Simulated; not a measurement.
Nudged elastic band run: BH5N

Input file:

```yaml
crystal:
  periodic: [false, false, false]
  atoms:
    - { symbol: B, position_ang: [-0.101984, 0.040506, 0.805074] }
    - { symbol: H, position_ang: [0.015849, 1.281255, 0.527395] }
    - { symbol: H, position_ang: [1.038449, -0.114234, 0.251642] }
    - { symbol: H, position_ang: [-1.026549, -0.528862, 0.255562] }
    - { symbol: "N", position_ang: [-0.002478, -0.172429, 2.250948] }
    - { symbol: H, position_ang: [-0.651547, -0.754988, 2.786963] }
    - { symbol: H, position_ang: [0.728261, 0.248753, 2.832416] }
magnetization:
  spin_polarized: true
  initial_magnetization: 1
basis:
  gaussian: { orbitals: def2-SVP }
hamiltonian:
  xc: blyp
  dispersion: d4
neb:
  order_check: false
  images: 5
  f_tol: 0.03
  max_iterations: 60
  final_atoms:
    - { symbol: B, position_ang: [-0.11044563, -0.32689055, 0.47283519] }
    - { symbol: H, position_ang: [1.16896841, 0.12270877, 2.21055194] }
    - { symbol: H, position_ang: [0.53653472, 0.38118547, -0.27551997] }
    - { symbol: H, position_ang: [-1.28014553, -0.61146991, 0.2975835] }
    - { symbol: "N", position_ang: [0.15703782, 0.07664617, 2.01716251] }
    - { symbol: H, position_ang: [-0.23236944, -0.63671164, 2.65225079] }
    - { symbol: H, position_ang: [-0.23957934, 0.9945327, 2.33513603] }
  initial_path:
    images:
      - { positions_ang: [[-0.101984, 0.040506, 0.805074], [0.015849, 1.281255, 0.527395], [1.038449, -0.114234, 0.251642], [-1.026549, -0.528862, 0.255562], [-0.002478, -0.172429, 2.250948], [-0.651547, -0.754988, 2.786963], [0.728261, 0.248753, 2.832416]] }
      - { positions_ang: [[-0.07557411, 0.02667557, 0.53677833], [0.01085507, 0.85418256, 0.83159429], [1.02465341, -0.09003117, -0.03610384], [-1.03839648, -0.33963815, -0.0222487], [0.00607347, -0.11461805, 2.43390185], [-0.59897156, -0.75371647, 2.9709411], [0.67136119, 0.41714671, 2.99513696]] }
      - { positions_ang: [[-0.04916421, 0.01284514, 0.26848266], [0.00586114, 0.42711013, 1.13579358], [1.01085782, -0.06582835, -0.32384967], [-1.05024395, -0.1504143, -0.30005939], [0.01462494, -0.0568071, 2.61685569], [-0.54639612, -0.75244494, 3.1549192], [0.61446139, 0.58554043, 3.15785793]] }
      - { positions_ang: [[-0.02275432, -0.00098529, 0.00018699], [0.0008672, 3.769e-05, 1.43999287], [0.99706223, -0.04162552, -0.61159551], [-1.06209143, 0.03880955, -0.57787009], [0.02317642, 0.00100385, 2.79980954], [-0.49382068, -0.75117342, 3.3388973], [0.55756158, 0.75393414, 3.32057889]] }
      - { positions_ang: [[-0.05198476, -0.10962038, 0.15773639], [0.39023427, 0.04092805, 1.6968459], [0.84355306, 0.09931147, -0.49957033], [-1.13477613, -0.17795027, -0.28605223], [0.06779688, 0.02621795, 2.5389272], [-0.40667027, -0.71301949, 3.11001513], [0.29184794, 0.83413366, 2.99209794]] }
      - { positions_ang: [[-0.0812152, -0.21825546, 0.31528579], [0.77960134, 0.08181841, 1.95369892], [0.69004389, 0.24024847, -0.38754515], [-1.20746083, -0.39471009, 0.00576564], [0.11241735, 0.05143206, 2.27804486], [-0.31951986, -0.67486557, 2.88113296], [0.0261343, 0.91433318, 2.66361698]] }
      - { positions_ang: [[-0.11044563, -0.32689055, 0.47283519], [1.16896841, 0.12270877, 2.21055194], [0.53653472, 0.38118547, -0.27551997], [-1.28014553, -0.61146991, 0.2975835], [0.15703782, 0.07664617, 2.01716251], [-0.23236944, -0.63671164, 2.65225079], [-0.23957934, 0.9945327, 2.33513603]] }
```

Launched with:

```bash
$ dft run input.yaml --threads 1 --pin off --max-ram 2048MiB --backend cpu --events-out ev --progress --plain --runs-dir out
```

Output, in part (warnings, iteration lines):

```
NEB end point (image 0): max|allowed force component| = 1.221e-2 eV/Å (the criterion of neb.relax_end_points is 1.000e-2)
NEB end point (image 6): max|allowed force component| = 2.110e-2 eV/Å (the criterion of neb.relax_end_points is 1.000e-2)
NEB iter   1: max|band force component| = 2.898e1 eV/Å  barrier→ = 5.4149 eV  barrier← = 4.8205 eV  Δτ_max = 0.2000 Å  (377 SCF iters)
NEB iter   2: max|band force component| = 2.721e0 eV/Å  barrier→ = 3.1607 eV  barrier← = 2.5662 eV  Δτ_max = 0.2000 Å  (169 SCF iters)
NEB iter   3: max|band force component| = 2.224e0 eV/Å  barrier→ = 2.8394 eV  barrier← = 2.2450 eV  Δτ_max = 0.2000 Å  (158 SCF iters)
NEB iter   4: max|band force component| = 1.607e0 eV/Å  barrier→ = 2.4867 eV  barrier← = 1.8923 eV  Δτ_max = 0.1960 Å  (164 SCF iters)
NEB iter   5: max|band force component| = 1.903e0 eV/Å  barrier→ = 2.4155 eV  barrier← = 1.8211 eV  Δτ_max = 0.2000 Å  (158 SCF iters)
NEB iter   6: max|band force component| = 2.316e0 eV/Å  barrier→ = 2.5996 eV  barrier← = 2.0051 eV  Δτ_max = 0.0981 Å  (155 SCF iters)
NEB iter   7: max|band force component| = 4.550e0 eV/Å  barrier→ = 2.6418 eV  barrier← = 2.0474 eV  Δτ_max = 0.0496 Å  (148 SCF iters)
NEB iter   8: max|band force component| = 1.722e0 eV/Å  barrier→ = 2.3986 eV  barrier← = 1.8041 eV  Δτ_max = 0.0996 Å  (148 SCF iters)
NEB iter   9: max|band force component| = 1.010e0 eV/Å  barrier→ = 2.2939 eV  barrier← = 1.6994 eV  Δτ_max = 0.1654 Å  (149 SCF iters)
NEB iter  10: max|band force component| = 4.013e-1 eV/Å  barrier→ = 2.2769 eV  barrier← = 1.6824 eV  CI = image 3  Δτ_max = 0.1964 Å  (147 SCF iters)
NEB iter  11: max|band force component| = 8.239e-1 eV/Å  barrier→ = 2.2956 eV  barrier← = 1.7012 eV  CI = image 3  Δτ_max = 0.1000 Å  (152 SCF iters)
NEB iter  12: max|band force component| = 4.040e0 eV/Å  barrier→ = 2.4056 eV  barrier← = 1.8112 eV  CI = image 2  Δτ_max = 0.0494 Å  (145 SCF iters)
NEB iter  13: max|band force component| = 3.974e0 eV/Å  barrier→ = 2.3574 eV  barrier← = 1.7630 eV  CI = image 2  Δτ_max = 0.0995 Å  (147 SCF iters)
NEB iter  14: max|band force component| = 3.272e0 eV/Å  barrier→ = 2.2988 eV  barrier← = 1.7044 eV  CI = image 3  Δτ_max = 0.2000 Å  (145 SCF iters)
NEB iter  15: max|band force component| = 8.009e-1 eV/Å  barrier→ = 2.2799 eV  barrier← = 1.6855 eV  CI = image 3  Δτ_max = 0.1962 Å  (142 SCF iters)
NEB iter  16: max|band force component| = 8.347e-1 eV/Å  barrier→ = 2.2892 eV  barrier← = 1.6948 eV  CI = image 3  Δτ_max = 0.1010 Å  (147 SCF iters)
NEB iter  17: max|band force component| = 6.141e-1 eV/Å  barrier→ = 2.2794 eV  barrier← = 1.6850 eV  CI = image 3  Δτ_max = 0.1011 Å  (143 SCF iters)
NEB iter  18: max|band force component| = 9.122e-1 eV/Å  barrier→ = 2.2883 eV  barrier← = 1.6939 eV  CI = image 3  Δτ_max = 0.0502 Å  (147 SCF iters)
NEB iter  19: max|band force component| = 1.044e0 eV/Å  barrier→ = 2.2913 eV  barrier← = 1.6968 eV  CI = image 3  Δτ_max = 0.0250 Å  (144 SCF iters)
NEB iter  20: max|band force component| = 1.063e0 eV/Å  barrier→ = 2.2922 eV  barrier← = 1.6978 eV  CI = image 3  Δτ_max = 0.0510 Å  (146 SCF iters)
NEB iter  21: max|band force component| = 9.880e-1 eV/Å  barrier→ = 2.2932 eV  barrier← = 1.6988 eV  CI = image 3  Δτ_max = 0.0997 Å  (145 SCF iters)
NEB iter  22: max|band force component| = 1.284e0 eV/Å  barrier→ = 2.2929 eV  barrier← = 1.6985 eV  CI = image 3  Δτ_max = 0.0498 Å  (142 SCF iters)
NEB iter  23: max|band force component| = 1.241e0 eV/Å  barrier→ = 2.2897 eV  barrier← = 1.6952 eV  CI = image 3  Δτ_max = 0.0501 Å  (139 SCF iters)
NEB iter  24: max|band force component| = 8.280e-1 eV/Å  barrier→ = 2.2862 eV  barrier← = 1.6917 eV  CI = image 3  Δτ_max = 0.0502 Å  (141 SCF iters)
NEB iter  25: max|band force component| = 8.245e-1 eV/Å  barrier→ = 2.2831 eV  barrier← = 1.6887 eV  CI = image 3  Δτ_max = 0.1012 Å  (141 SCF iters)
NEB iter  26: max|band force component| = 6.985e-1 eV/Å  barrier→ = 2.2791 eV  barrier← = 1.6847 eV  CI = image 3  Δτ_max = 0.0992 Å  (140 SCF iters)
NEB iter  27: max|band force component| = 1.529e0 eV/Å  barrier→ = 2.2793 eV  barrier← = 1.6849 eV  CI = image 3  Δτ_max = 0.0500 Å  (142 SCF iters)
NEB iter  28: max|band force component| = 1.159e0 eV/Å  barrier→ = 2.2790 eV  barrier← = 1.6845 eV  CI = image 3  Δτ_max = 0.0478 Å  (142 SCF iters)
NEB iter  29: max|band force component| = 5.692e-1 eV/Å  barrier→ = 2.2783 eV  barrier← = 1.6839 eV  CI = image 3  Δτ_max = 0.0991 Å  (143 SCF iters)
NEB iter  30: max|band force component| = 5.194e-1 eV/Å  barrier→ = 2.2776 eV  barrier← = 1.6832 eV  CI = image 3  Δτ_max = 0.1005 Å  (140 SCF iters)
NEB iter  31: max|band force component| = 5.506e-1 eV/Å  barrier→ = 2.2765 eV  barrier← = 1.6820 eV  CI = image 3  Δτ_max = 0.0501 Å  (143 SCF iters)
NEB iter  32: max|band force component| = 5.339e-1 eV/Å  barrier→ = 2.2756 eV  barrier← = 1.6812 eV  CI = image 3  Δτ_max = 0.0502 Å  (141 SCF iters)
NEB iter  33: max|band force component| = 4.486e-1 eV/Å  barrier→ = 2.2750 eV  barrier← = 1.6805 eV  CI = image 3  Δτ_max = 0.0501 Å  (144 SCF iters)
NEB iter  34: max|band force component| = 2.171e-1 eV/Å  barrier→ = 2.2728 eV  barrier← = 1.6784 eV  CI = image 3  Δτ_max = 0.0997 Å  (146 SCF iters)
NEB iter  35: max|band force component| = 1.317e-1 eV/Å  barrier→ = 2.2756 eV  barrier← = 1.6812 eV  CI = image 3  Δτ_max = 0.1009 Å  (144 SCF iters)
NEB iter  36: max|band force component| = 2.659e-1 eV/Å  barrier→ = 2.2756 eV  barrier← = 1.6812 eV  CI = image 3  Δτ_max = 0.0501 Å  (140 SCF iters)
NEB iter  37: max|band force component| = 1.173e-1 eV/Å  barrier→ = 2.2731 eV  barrier← = 1.6786 eV  CI = image 3  Δτ_max = 0.1000 Å  (144 SCF iters)
NEB iter  38: max|band force component| = 7.292e-2 eV/Å  barrier→ = 2.2716 eV  barrier← = 1.6772 eV  CI = image 3  Δτ_max = 0.0501 Å  (143 SCF iters)
NEB iter  39: max|band force component| = 5.644e-2 eV/Å  barrier→ = 2.2717 eV  barrier← = 1.6773 eV  CI = image 3  Δτ_max = 0.0502 Å  (140 SCF iters)
NEB iter  40: max|band force component| = 5.711e-2 eV/Å  barrier→ = 2.2728 eV  barrier← = 1.6784 eV  CI = image 3  Δτ_max = 0.0250 Å  (135 SCF iters)
NEB iter  41: max|band force component| = 7.443e-2 eV/Å  barrier→ = 2.2741 eV  barrier← = 1.6797 eV  CI = image 3  Δτ_max = 0.0125 Å  (138 SCF iters)
NEB iter  42: max|band force component| = 8.207e-2 eV/Å  barrier→ = 2.2748 eV  barrier← = 1.6803 eV  CI = image 3  Δτ_max = 0.0250 Å  (137 SCF iters)
NEB iter  43: max|band force component| = 1.034e-1 eV/Å  barrier→ = 2.2745 eV  barrier← = 1.6801 eV  CI = image 3  Δτ_max = 0.0125 Å  (139 SCF iters)
NEB iter  44: max|band force component| = 1.079e-1 eV/Å  barrier→ = 2.2739 eV  barrier← = 1.6795 eV  CI = image 3  Δτ_max = 0.0125 Å  (135 SCF iters)
NEB iter  45: max|band force component| = 1.181e-1 eV/Å  barrier→ = 2.2733 eV  barrier← = 1.6789 eV  CI = image 3  Δτ_max = 0.0251 Å  (130 SCF iters)
NEB iter  46: max|band force component| = 1.337e-1 eV/Å  barrier→ = 2.2722 eV  barrier← = 1.6778 eV  CI = image 3  Δτ_max = 0.0502 Å  (146 SCF iters)
NEB iter  47: max|band force component| = 1.555e-1 eV/Å  barrier→ = 2.2695 eV  barrier← = 1.6751 eV  CI = image 3  Δτ_max = 0.0250 Å  (144 SCF iters)
NEB iter  48: max|band force component| = 1.552e-1 eV/Å  barrier→ = 2.2673 eV  barrier← = 1.6729 eV  CI = image 3  Δτ_max = 0.0250 Å  (139 SCF iters)
NEB iter  49: max|band force component| = 1.977e-1 eV/Å  barrier→ = 2.2650 eV  barrier← = 1.6706 eV  CI = image 3  Δτ_max = 0.0250 Å  (139 SCF iters)
NEB iter  50: max|band force component| = 2.577e-1 eV/Å  barrier→ = 2.2625 eV  barrier← = 1.6681 eV  CI = image 3  Δτ_max = 0.0251 Å  (146 SCF iters)
NEB iter  51: max|band force component| = 2.779e-1 eV/Å  barrier→ = 2.2602 eV  barrier← = 1.6657 eV  CI = image 3  Δτ_max = 0.0251 Å  (128 SCF iters)
NEB iter  52: max|band force component| = 2.952e-1 eV/Å  barrier→ = 2.2559 eV  barrier← = 1.6615 eV  CI = image 3  Δτ_max = 0.0500 Å  (145 SCF iters)
NEB iter  53: max|band force component| = 2.847e-1 eV/Å  barrier→ = 2.2507 eV  barrier← = 1.6563 eV  CI = image 3  Δτ_max = 0.0502 Å  (147 SCF iters)
NEB iter  54: max|band force component| = 2.919e-1 eV/Å  barrier→ = 2.2571 eV  barrier← = 1.6626 eV  CI = image 3  Δτ_max = 0.0501 Å  (146 SCF iters)
NEB iter  55: max|band force component| = 2.861e-1 eV/Å  barrier→ = 2.2612 eV  barrier← = 1.6668 eV  CI = image 3  Δτ_max = 0.0985 Å  (143 SCF iters)
NEB iter  56: max|band force component| = 2.225e-1 eV/Å  barrier→ = 2.2638 eV  barrier← = 1.6694 eV  CI = image 3  Δτ_max = 0.1004 Å  (142 SCF iters)
NEB iter  57: max|band force component| = 1.532e-1 eV/Å  barrier→ = 2.2718 eV  barrier← = 1.6774 eV  CI = image 3  Δτ_max = 0.1991 Å  (136 SCF iters)
NEB iter  58: max|band force component| = 3.348e-1 eV/Å  barrier→ = 2.2818 eV  barrier← = 1.6874 eV  CI = image 3  Δτ_max = 0.0998 Å  (140 SCF iters)
NEB iter  59: max|band force component| = 2.200e-1 eV/Å  barrier→ = 2.2684 eV  barrier← = 1.6740 eV  CI = image 3  Δτ_max = 0.1001 Å  (141 SCF iters)
NEB iter  60: max|band force component| = 1.487e-1 eV/Å  barrier→ = 2.2596 eV  barrier← = 1.6652 eV  CI = image 3  Δτ_max = 0.1004 Å  (139 SCF iters)
Error: NEB band did not converge after 60 iterations: max|band force component| = 1.49e-1 eV/Å (threshold 3.0e-2); raise `neb.max_iterations` in a new run, which can start from the last band evaluated (`neb.initial_path`, with `crystal.atoms` and `neb.final_atoms` set to its first and last images), …
```

It did not converge within its limit. The band didn't meet its force threshold, so its energies are provisional: the largest band force was still 0.15 eV/Å, and over the last iterations the top moved between 2.26 and 2.28 eV. Neighbouring images lie up to 1.8 Å apart, so the band is torn or far too coarse.

Final band (atoms are numbered from 1 in the order of the input):

```json
{"image": "0", "path coordinate (Å)": "0.00", "energy (kcal/mol)": "0.0", "B1–H2 (Å)": "1.28", "H2–N5 (Å)": "2.25"}
{"image": "1", "path coordinate (Å)": "1.83", "energy (kcal/mol)": "13.7", "B1–H2 (Å)": "2.29", "H2–N5 (Å)": "1.05"}
{"image": "2", "path coordinate (Å)": "3.66", "energy (kcal/mol)": "21.0", "B1–H2 (Å)": "2.19", "H2–N5 (Å)": "1.01"}
{"image": "3", "path coordinate (Å)": "5.50", "energy (kcal/mol)": "52.1", "B1–H2 (Å)": "2.23", "H2–N5 (Å)": "1.04"}
{"image": "4", "path coordinate (Å)": "6.35", "energy (kcal/mol)": "46.1", "B1–H2 (Å)": "2.27", "H2–N5 (Å)": "1.03"}
{"image": "5", "path coordinate (Å)": "7.20", "energy (kcal/mol)": "29.1", "B1–H2 (Å)": "2.20", "H2–N5 (Å)": "1.02"}
{"image": "6", "path coordinate (Å)": "8.06", "energy (kcal/mol)": "13.7", "B1–H2 (Å)": "2.20", "H2–N5 (Å)": "1.03"}
```

Run time: 2.6 min on 1 thread of AMD EPYC 9R45 96-Core Processor (Zen 5), on a shared host, peak memory 0.13 GiB.
